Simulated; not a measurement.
# H7NSi2: molecular dynamics

Purpose: to follow the molecule's vibrations and see whether its bonds hold. The start is relaxed first. Runs: 250 steps of 0.5 fs under a Langevin thermostat, set from 500 K to 125 K by a schedule; 40 steps of 3 fs at constant energy, with velocities drawn for 2000 K. SMILES of the start: N[SiH2][SiH3].

Program: an electronic-structure code. Level of theory: RKS BLYP/6-31G*. These are calculated values, not measurements.

## (1) The system as given

Bond lengths: Si1–N2 1.820 Å, N2–H3 1.060 Å, N2–H4 1.060 Å, Si1–Si5 2.220 Å, Si5–H6 1.460 Å, Si5–H7 1.460 Å, Si5–H8 1.460 Å, Si1–H9 1.459 Å, Si1–H10 1.459 Å. Angles (14 of 15 angles, heavy atoms first): N2–Si1–Si5 109.5°, Si1–N2–H3 120.0°, Si1–N2–H4 120.0°, N2–Si1–H9 109.5°, N2–Si1–H10 109.5°, Si5–Si1–H9 109.5°, Si5–Si1–H10 109.5°, Si1–Si5–H6 109.5°, Si1–Si5–H7 109.5°, Si1–Si5–H8 109.5°, H3–N2–H4 120.0°, H9–Si1–H10 109.5°, H6–Si5–H7 109.4°, H6–Si5–H8 109.4°.

As a file:

```xyz
10

Si    0.0000    0.0000    0.0000
N     0.0000    0.0000    1.8200
H    -0.8770   -0.2713    2.3500
H     0.8770    0.2713    2.3500
Si    2.0935    0.0000   -0.7393
H     2.5508   -1.3762   -0.9079
H     2.1573    0.6939   -2.0222
H     2.9510    0.6823    0.2255
H    -0.6877    1.1914   -0.4862
H    -0.6877   -1.1914   -0.4862
```

## (2) Preparing the start

Contents of input.yaml:

```yaml
crystal:
  periodic: [false, false, false]
  atoms:
    - { symbol: Si, position_ang: [0.0, 0.0, 0.0] }
    - { symbol: "N", position_ang: [0.0, 0.0, 1.82] }
    - { symbol: H, position_ang: [-0.877, -0.2713, 2.35] }
    - { symbol: H, position_ang: [0.877, 0.2713, 2.35] }
    - { symbol: Si, position_ang: [2.0935, 0.0, -0.7393] }
    - { symbol: H, position_ang: [2.5508, -1.3762, -0.9079] }
    - { symbol: H, position_ang: [2.1573, 0.6939, -2.0222] }
    - { symbol: H, position_ang: [2.951, 0.6823, 0.2255] }
    - { symbol: H, position_ang: [-0.6877, 1.1914, -0.4862] }
    - { symbol: H, position_ang: [-0.6877, -1.1914, -0.4862] }
basis:
  gaussian: { orbitals: "6-31G*" }
hamiltonian:
  xc: blyp
relax:
  f_tol: 0.02
  max_steps: 40
```

Run with:

```bash
$ dft run input.yaml --threads 1 --pin off --max-ram 2048MiB --backend cpu --events-out ev --progress --plain --runs-dir out
```

Standard output, cut to the lines that bear on the results:

```text
Warning: RAYON_NUM_THREADS=1 ignored (pool sized by the plan → 1); use --threads N
[...]
Functional definition: BLYP
[...]
908 factors; their error is unknown
[...]
mean field -17356.72869752 eV, -637.8480148204 hartree, gradient 9.9e-6 eV, S^2 0.000000; 0 other end points of the search recorded, 0 dependent functions left out
[...]
reference -17356.72902996 eV, -637.8480270375 hartree; 21, 21 occupied and 46, 46 virtual orbitals, 908 factors
relax step   1: F+E_penalty+E_count = -17356.72869752 eV  Δ(F+E_penalty+E_count) = +0.000e0 eV  max|allowed force component| = 2.868e0 eV/Å  Δτ_max = 0.0000 Å  (26 SCF iters, accepted)
[...]
relax step   3: F+E_penalty+E_count = -17357.17159329 eV  Δ(F+E_penalty+E_count) = -6.978e-2 eV  max|allowed force component| = 3.118e-1 eV/Å  Δτ_max = 0.1013 Å  (26 SCF iters, accepted)
[...]
relax step   5: F+E_penalty+E_count = -17357.18654161 eV  Δ(F+E_penalty+E_count) = -4.903e-3 eV  max|allowed force component| = 2.100e-1 eV/Å  Δτ_max = 0.0800 Å  (27 SCF iters, accepted)
[...]
relax step   7: F+E_penalty+E_count = -17357.19988630 eV  Δ(F+E_penalty+E_count) = -1.601e-3 eV  max|allowed force component| = 5.530e-2 eV/Å  Δτ_max = 0.0630 Å  (26 SCF iters, accepted)
[...]
relax step   9: F+E_penalty+E_count = -17357.20088924 eV  Δ(F+E_penalty+E_count) = -1.826e-4 eV  max|allowed force component| = 2.504e-2 eV/Å  Δτ_max = 0.0280 Å  (27 SCF iters, accepted)
[...]
relax step  10: F+E_penalty+E_count = -17357.20090403 eV  Δ(F+E_penalty+E_count) = -1.479e-5 eV  max|allowed force component| = 1.997e-2 eV/Å  Δτ_max = 0.0095 Å  (21 SCF iters, accepted)
908 factors; their error is unknown
[...]
mean field -17357.20090403 eV, -637.8653680898 hartree, gradient 8.2e-6 eV, S^2 0.000000; 1 other end points of the search recorded, 0 dependent functions left out
[...]
reference -17357.20123859 eV, -637.8653803848 hartree; 21, 21 occupied and 46, 46 virtual orbitals, 908 factors
Total energy: -17357.20123859 eV, -637.8653803848 hartree
Atom 0 at    -0.031575     0.069629     0.100081 Å, force    -0.001025     0.001090     0.001636 eV/Å
Atom 1 at     0.025530    -0.286462     1.824337 Å, force     0.003526    -0.002895    -0.012604 eV/Å
Atom 2 at    -0.868538    -0.444016     2.297347 Å, force    -0.000051     0.001537    -0.002831 eV/Å
Atom 3 at     0.612683     0.312898     2.409402 Å, force     0.000384     0.002310     0.000452 eV/Å
Atom 4 at     2.165104    -0.004447    -0.771853 Å, force     0.019974     0.000960     0.002379 eV/Å
Atom 5 at     2.757287    -1.377688    -0.672360 Å, force    -0.002477     0.003473     0.000105 eV/Å
Atom 6 at     2.170846     0.401985    -2.216690 Å, force    -0.007180    -0.002003     0.009636 eV/Å
Atom 7 at     3.071098     0.938404    -0.032869 Å, force    -0.005097    -0.004461    -0.003872 eV/Å
Atom 8 at    -0.651998     1.388087    -0.302424 Å, force    -0.004191    -0.003762     0.001870 eV/Å
Atom 9 at    -0.873238    -0.998390    -0.531271 Å, force    -0.003864     0.003751     0.003230 eV/Å
Dipole moment:    -0.150126     0.132760     0.272898 e Å
```

Run time: 25 s. Hardware: 1 thread of Arm Neoverse V1, shared host; peak memory 0.11 GiB.

Step by step:

| step | energy from step 1 (eV) | largest force component (eV/Å) |
| --- | --- | --- |
| 1 | 0.0000 | 2.8683 |
| 2 | -0.3731 | 1.3120 |
| 3 | -0.4429 | 0.3118 |
| 4 | -0.4529 | 0.5120 |
| 5 | -0.4578 | 0.2100 |
| 6 | -0.4696 | 0.1038 |
| 7 | -0.4712 | 0.0553 |
| 8 | -0.4720 | 0.0112 |
| 9 | -0.4722 | 0.0250 |
| 10 | -0.4722 | 0.0200 |

Step 1 is the start.

After: Bond lengths: Si1–N2 1.762 Å, N2–H3 1.024 Å, N2–H4 1.023 Å, Si1–Si5 2.365 Å, Si5–H6 1.499 Å, Si5–H7 1.501 Å, Si5–H8 1.502 Å, Si1–H9 1.512 Å, Si1–H10 1.499 Å. Angles (14 of 15 angles, heavy atoms first): N2–Si1–Si5 108.9°, Si1–N2–H3 117.1°, Si1–N2–H4 117.4°, N2–Si1–H9 116.8°, N2–Si1–H10 106.6°, Si5–Si1–H9 108.1°, Si5–Si1–H10 110.1°, Si1–Si5–H6 111.8°, Si1–Si5–H7 110.5°, Si1–Si5–H8 111.1°, H3–N2–H4 109.1°, H9–Si1–H10 106.2°, H6–Si5–H7 108.1°, H6–Si5–H8 107.7°.

## (3) Run 1

250 steps of 0.5 fs under a Langevin thermostat, set from 500 K to 125 K by a schedule, from the relaxed start.

Contents of input.yaml:

```yaml
crystal:
  periodic: [false, false, false]
  atoms:
    - { symbol: Si, position_ang: [-0.031575, 0.069629, 0.100081] }
    - { symbol: "N", position_ang: [0.02553, -0.286462, 1.824337] }
    - { symbol: H, position_ang: [-0.868538, -0.444016, 2.297347] }
    - { symbol: H, position_ang: [0.612683, 0.312898, 2.409402] }
    - { symbol: Si, position_ang: [2.165104, -0.004447, -0.771853] }
    - { symbol: H, position_ang: [2.757287, -1.377688, -0.67236] }
    - { symbol: H, position_ang: [2.170846, 0.401985, -2.21669] }
    - { symbol: H, position_ang: [3.071098, 0.938404, -0.032869] }
    - { symbol: H, position_ang: [-0.651998, 1.388087, -0.302424] }
    - { symbol: H, position_ang: [-0.873238, -0.99839, -0.531271] }
basis:
  gaussian: { orbitals: "6-31G*" }
hamiltonian:
  xc: blyp
md:
  timestep: 0.5
  n_steps: 250
  ensemble: nvt_langevin
  temperature: 500.0
  initial_velocities: maxwell_boltzmann
  seed: 337444
  friction: 0.01
  temperature_schedule:
    - { n_steps: 62, end_temperature: 500.0 }
    - { n_steps: 188, end_temperature: 125.0 }
```

Run with:

```bash
$ dft run input.yaml --threads 1 --pin off --max-ram 2048MiB --backend cpu --events-out ev --progress --plain --runs-dir out
```

Standard output, cut to the lines that bear on the results:

```text
Warning: RAYON_NUM_THREADS=1 ignored (pool sized by the plan → 1); use --threads N
[...]
Functional definition: BLYP
[...]
908 factors; their error is unknown
[...]
mean field -17357.20089792 eV, -637.8653678652 hartree, gradient 1.7e-5 eV, S^2 0.000000; 0 other end points of the search recorded, 0 dependent functions left out
[...]
reference -17357.20123160 eV, -637.8653801279 hartree; 21, 21 occupied and 46, 46 virtual orbitals, 908 factors
md step     0: t =     0.00 fs  T =   450.0 K (target 500.0 K)  F+E_penalty+E_count = -17357.20089792 eV  E_kin = 0.581670 eV  (25 SCF iters)
[...]
md step    18: t =     9.00 fs  T =   265.8 K (target 500.0 K)  F+E_penalty+E_count = -17356.96481581 eV  E_kin = 0.343573 eV  (28 SCF iters)
[...]
md step    36: t =    18.00 fs  T =   318.3 K (target 500.0 K)  F+E_penalty+E_count = -17356.90161226 eV  E_kin = 0.411406 eV  (26 SCF iters)
[...]
md step    54: t =    27.00 fs  T =   285.6 K (target 500.0 K)  F+E_penalty+E_count = -17356.80599998 eV  E_kin = 0.369190 eV  (29 SCF iters)
[...]
md step    72: t =    36.00 fs  T =   331.6 K (target 481.1 K)  F+E_penalty+E_count = -17356.85353699 eV  E_kin = 0.428567 eV  (29 SCF iters)
md step    73: t =    36.50 fs  T =   369.8 K (target 479.1 K)  F+E_penalty+E_count = -17356.88226912 eV  E_kin = 0.478028 eV  (29 SCF iters)
```

## (4) The output, continued: dynamics from the start

The log, continued, cut to the lines that bear on the results:

```text
md step    74: t =    37.00 fs  T =   393.9 K (target 477.1 K)  F+E_penalty+E_count = -17356.90610452 eV  E_kin = 0.509092 eV  (29 SCF iters)
[...]
md step    99: t =    49.50 fs  T =   398.5 K (target 427.2 K)  F+E_penalty+E_count = -17356.81802209 eV  E_kin = 0.515055 eV  (28 SCF iters)
[...]
md step   124: t =    62.00 fs  T =   481.9 K (target 377.3 K)  F+E_penalty+E_count = -17356.93165863 eV  E_kin = 0.622895 eV  (29 SCF iters)
[...]
md step   149: t =    74.50 fs  T =   402.0 K (target 327.5 K)  F+E_penalty+E_count = -17356.91417056 eV  E_kin = 0.519674 eV  (29 SCF iters)
[...]
md step   172: t =    86.00 fs  T =   498.1 K (target 281.6 K)  F+E_penalty+E_count = -17356.98894548 eV  E_kin = 0.643835 eV  (29 SCF iters)
md step   173: t =    86.50 fs  T =   493.9 K (target 279.6 K)  F+E_penalty+E_count = -17356.98015255 eV  E_kin = 0.638397 eV  (29 SCF iters)
```

## (5) The output, continued: dynamics from the start

The log, continued, cut to the lines that bear on the results:

```text
md step   174: t =    87.00 fs  T =   495.9 K (target 277.6 K)  F+E_penalty+E_count = -17356.96825782 eV  E_kin = 0.641058 eV  (28 SCF iters)
[...]
md step   193: t =    96.50 fs  T =   497.0 K (target 239.7 K)  F+E_penalty+E_count = -17356.94487463 eV  E_kin = 0.642472 eV  (28 SCF iters)
[...]
md step   212: t =   106.00 fs  T =   365.4 K (target 201.8 K)  F+E_penalty+E_count = -17356.84376768 eV  E_kin = 0.472371 eV  (29 SCF iters)
[...]
md step   231: t =   115.50 fs  T =   302.0 K (target 163.9 K)  F+E_penalty+E_count = -17356.90458488 eV  E_kin = 0.390422 eV  (28 SCF iters)
[...]
md step   249: t =   124.50 fs  T =   234.8 K (target 128.0 K)  F+E_penalty+E_count = -17356.83704430 eV  E_kin = 0.303527 eV  (28 SCF iters)
[...]
md step   250: t =   125.00 fs  T =   242.1 K (target 126.0 K)  F+E_penalty+E_count = -17356.85739615 eV  E_kin = 0.312957 eV  (28 SCF iters)
[...]
Atom 0 at    -0.200990    -0.400943    -0.261393 Å, force     0.248292     0.482837     0.234690 eV/Å
Atom 1 at    -0.436229     0.712343     1.078177 Å, force     0.782955    -0.794489    -0.749467 eV/Å
Atom 2 at    -1.188993     1.228742     1.433790 Å, force    -2.172520     0.545753     0.072964 eV/Å
Atom 3 at     0.326273     1.004549     1.649858 Å, force     1.296625    -0.075854     0.287661 eV/Å
Atom 4 at     2.176472    -0.254240    -0.538587 Å, force    -0.600564     0.530718     0.118071 eV/Å
Atom 5 at     2.816356    -1.488011    -0.114114 Å, force     0.374280    -0.837617     0.094601 eV/Å
Atom 6 at     2.654340     0.108997    -1.888871 Å, force     0.124172     0.076974    -0.352606 eV/Å
Atom 7 at     2.691231     0.760084     0.435144 Å, force    -0.007790     0.186747    -0.013316 eV/Å
Atom 8 at    -1.045241     0.009025    -1.472797 Å, force     0.263946    -0.233146     0.434073 eV/Å
Atom 9 at    -0.422852    -1.860479     0.062338 Å, force    -0.309395     0.118078    -0.126669 eV/Å
Dipole moment:    -0.130398     0.173509     0.149223 e Å
```


## (6) The trajectory

One step in 18; energies are changes from step 0:

| time (fs) | T (K) | potential energy change (meV/atom) |
| --- | --- | --- |
| 0.0 | 450 | 0.0 |
| 9.0 | 266 | 23.6 |
| 18.0 | 318 | 29.9 |
| 27.0 | 286 | 39.5 |
| 36.0 | 332 | 34.7 |
| 45.0 | 433 | 27.8 |
| 54.0 | 460 | 25.3 |
| 63.0 | 485 | 27.4 |
| 72.0 | 388 | 30.0 |
| 81.0 | 391 | 31.2 |
| 90.0 | 391 | 40.0 |
| 99.0 | 449 | 31.4 |
| 108.0 | 368 | 38.5 |
| 117.0 | 328 | 25.4 |
| 125.0 | 242 | 34.4 |

time (fs), T (K) and a bar:
```
      0.0        450 #########################
      5.5        316 #########
     11.0        264 ###
     16.5        394 ##################
     21.5        398 ##################
     27.0        286 #####
     32.5        341 ############
     38.0        409 ####################
     43.5        303 #######
     49.0        411 ####################
     54.5        456 #########################
     60.0        398 ##################
     65.0        478 ############################
     70.5        484 #############################
     76.0        472 ###########################
     81.5        376 ################
     87.0        496 ##############################
     92.5        383 #################
     98.0        471 ###########################
    103.5        383 #################
    108.5        354 #############
    114.0        285 #####
    119.5        312 ########
    125.0        242
```

(Continued in part 2 of 2.)
